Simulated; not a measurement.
The input, for the program:

```yaml
crystal:
  periodic: [false, false, false]
  atoms:
    - {symbol: N, position_ang: [0.988253, 0.296374, 0.307841]}
    - {symbol: H, position_ang: [0.938253, -0.003626, 0.307841]}
    - {symbol: H, position_ang: [-0.434916, 0.850941, 0.256999]}
    - {symbol: H, position_ang: [-0.515838, -0.840259, 0.288651]}
basis:
  gaussian: {orbitals: 6-31G}
magnetization: {spin_polarized: true, initial_magnetization: 0}
hamiltonian: {xc: hf}
output: {orbitals: {seedname: orbitals}}
```

```sh
$ dft run in.yaml --threads 1 --pin off --events-out ev --progress --plain --max-ram 2393MiB
```

**Question.** One thing in this input was set wrong on purpose, beside settings that are merely unusual. What is the gravest fault, and what does the program do?

**Answer.** Atoms on top of each other. How the run ends: converged.
```
228 factors; integrals over basis functions are off by at most 2.2e-4 eV
mean field evaluation 1: about -1403.7731 eV, gradient 4.8e1 eV
mean field evaluation 2: about -1403.7834 eV, gradient 4.8e1 eV
mean field evaluation 4: about -1418.9837 eV, gradient 6.3e0 eV
mean field evaluation 8: about -1419.9982 eV, gradient 2.5e-1 eV
mean field evaluation 16: about -1420.0102 eV, gradient 7.5e-2 eV
mean field evaluation 32: about -1422.5546 eV, gradient 1.4e-2 eV
mean field evaluation 64: about -1422.6184 eV, gradient 1.8e0 eV
mean field evaluation 96: about -1412.4940 eV, gradient 1.1e1 eV
mean field evaluation 128: about -1421.0500 eV, gradient 7.3e0 eV
mean field evaluation 160: about -1411.7556 eV, gradient 4.4e0 eV
mean field evaluation 192: about -1416.6831 eV, gradient 7.1e0 eV
mean field evaluation 224: about -1403.7796 eV, gradient 4.8e1 eV
mean field -1422.75235088 eV, -52.2851845187 hartree, gradient 9.0e-6 eV, S^2 1.413024; 6 other end points of the search recorded, 0 dependent functions left out
reference -1422.75235088 eV, -52.2851845187 hartree; 5, 5 occupied and 10, 10 virtual orbitals, 228 factors
Total energy: -1422.75235088 eV, -52.2851845187 hartree
```

Cost: the run behind this (4 atoms in its input) took 0.21 s on one thread of Intel Xeon at 2.6 GHz. The host was shared, so the time is rough. The program was a development build.
